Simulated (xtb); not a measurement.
xtb input:

```bash
xtb mol.xyz --gfn 2 --ohess tight --chrg 0 --uhf 1
```
mol.xyz:
```
4

O     -1.00835356    -0.81571424     0.00295117
C      0.03192238     0.06930441    -0.01442753
O      1.21556444    -0.29715125     0.02439046
H     -0.34293451     1.09922442     0.02331487
```

Q: What final total energy does it print?

A: -10.69922 Eh (GFN2-xTB).
